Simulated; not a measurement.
Stretching the N1–H2 bond in NH2 (SMILES [NH2]) (multiplicity 2 held, fragments rigid). Energies count from the point at 1.028 Å.
Geometry at that point (charge 0, multiplicity 2):
```
atom    x (Å)    y (Å)   z (Å)
----  -------  -------  ------
N     -0.0006   0.1419  0.0000
H     -0.8040  -0.5001  0.0000
H      0.8084  -0.4930  0.0000
```

R- and RO- levels are restricted; in cc, def2 and unpolarised 6-31G sets they are followed outwards from rest. Unrestricted levels (U-) break spin symmetry where that is lower. Active spaces are followed from a long bond inwards. Curves can end on different states.

Cores are frozen in the correlated methods.

Programs: an electronic-structure code with Gaussian orbitals. Values without a source in brackets are computed.

Energies in kcal/mol.

| R (Å) | U-PBE/cc-pVTZ | RO-B3LYP/cc-pVTZ | U-wB97X-V/cc-pVTZ | RO-MP2/cc-pVTZ | FIC-MRCISD+Q on CASSCF(3,3)/cc-pVTZ |
|---|---|---|---|---|---|
| 0.823 | 32.9 | 31.0 | 31.5 | 30.4 | 31.0 |
| 0.926 | [?] | 6.0 | 6.1 | 5.5 | 5.9 |
| 1.028 | 0.0 | 0.0 | 0.0 | 0.0 | 0.0 |
| 1.131 | 3.2 | 4.0 | 4.2 | 4.7 | 4.2 |
| 1.234 | 11.5 | 13.1 | 13.6 | 14.6 | 13.3 |
| 1.388 | 27.7 | 30.4 | 31.8 | 33.3 | 30.3 |
| 1.543 | [?] | 48.4 | 50.9 | 52.6 | 47.1 |
| 1.800 | 69.6 | 75.6 | 77.2 | 81.6 | 69.5 |
| 2.057 | [?] | 97.7 | 90.0 | 104.4 | 83.3 |
| 2.365 | 93.9 | 117.8 | 95.7 | 123.7 | 90.9 |
| 2.777 | 97.7 | 136.2 | 98.0 | 137.4 | 94.2 |
| 3.291 | 99.1 | 150.1 | 98.7 | 139.3 | 95.2 |

Q: Some entries are withheld; supply them.

A: 
- 2.057, U-PBE/cc-pVTZ: 85.5
- 1.543, U-PBE/cc-pVTZ: 44.7
- 0.926, U-PBE/cc-pVTZ: 6.9

Doubts at one or more of the structures used: a spin-contaminated determinant (U-PBE/cc-pVTZ, U-wB97X-V/cc-pVTZ); a restricted determinant that unrestricted orbitals would lower (RO-B3LYP/cc-pVTZ, RO-MP2/cc-pVTZ).
